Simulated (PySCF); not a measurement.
Isomers of C6H7N, mass 93.058 u with the commonest isotopes. Level of theory: PBE0-D3(BJ)/def2-SVP geometry optimisation, gas phase in PySCF. One conformer each, none proved a minimum here; rigid rotors.

Task: Order these by rotational constant C, smallest first.
A. `CC=C=C(C)C#N`
B. `CC1=CC=CN=C1`
C. `N#C[C@@]12CC[C@@H]1C2`
D. `[CH:1]#[C:2][CH2:3][CH2:4][CH2:5][C:6]#[N:7]` with C2–C3–C4–C5 61°, C3–C4–C5–C6 63°
E. `N#CC=C1CCC1`

Result: A (1199 MHz), E (1328 MHz), D (1409 MHz), B (1802 MHz), C (1869 MHz).

Task: Order these by rotational constant A, smallest first.
A. `[CH:1]#[C:2][CH2:3][CH2:4][CH2:5][C:6]#[N:7]` with C2–C3–C4–C5 61°, C3–C4–C5–C6 63°
B. `CC1=CC=CN=C1`
C. `N#CC=C1CCC1`
D. `N#C[C@@]12CC[C@@H]1C2`
E. `CC=C=C(C)C#N`

Result: E (4471 MHz), A (4675 MHz), B (5719 MHz), D (5849 MHz), C (8010 MHz).

Task: Order these by out-of-plane moment Σ m c² = (Ia + Ib − Ic)/2, largest first.
A. `[CH:1]#[C:2][CH2:3][CH2:4][CH2:5][C:6]#[N:7]` with C2–C3–C4–C5 61°, C3–C4–C5–C6 63°
B. `c1(N)ccccc1`
C. `N#C[C@@]12CC[C@@H]1C2`
D. `N#CC=C1CCC1`
E. `Cc1cccnc1`
F. `CC=C=C(C#N)C`

Result: A (37.84 u·Å²), C (25.15 u·Å²), F (14.87 u·Å²), D (4.78 u·Å²), E (1.59 u·Å²), B (0.17 u·Å²).

| SMILES | point group | Ia (u·Å²) | Ib (u·Å²) | Ic (u·Å²) | κ | μa (D) | μb (D) | μc (D) |
| --- | --- | --- | --- | --- | --- | --- | --- | --- |
| Cc1cccnc1 | – | 88.37 | 195.30 | 280.50 | -0.60 | 1.54 | 1.85 | 0.05 |
| C#CCCCC#N | C1 | 108.11 | 326.19 | 358.62 | -0.91 | 2.24 | 2.49 | 1.58 |
| N#CC=C1CCC1 | Cs | 63.10 | 327.07 | 380.60 | -0.93 | 4.52 | 1.35 | 0.01 |
| Nc1ccccc1 | Cs | 89.77 | 194.48 | 283.91 | -0.57 | 1.68 | 0.00 | 0.89 |
| N#C[C@@]12CC[C@@H]1C2 | C1 | 86.41 | 234.25 | 270.34 | -0.86 | 4.21 | 0.44 | 0.29 |
| CC=C=C(C)C#N | C1 | 113.03 | 338.22 | 421.52 | -0.82 | 3.64 | 2.71 | 0.10 |
| Cc1ccccn1 | Cs | 88.41 | 191.56 | 276.81 | -0.58 | 0.64 | 1.76 | 0.00 |
| Cc1ccncc1 | Cs | 86.07 | 199.44 | 282.34 | -0.64 | 2.70 | 0.00 | 0.06 |

Timing: 8 timed runs behind this (PBE0-D3(BJ)/def2-SVP geometry optimisation; inputs of 14 atoms) took 21 to 58 s of wall time each (median 29 s), on one thread of various Arm Neoverse and Intel Xeon processors (where recorded). Some hosts were shared, so the times are rough.
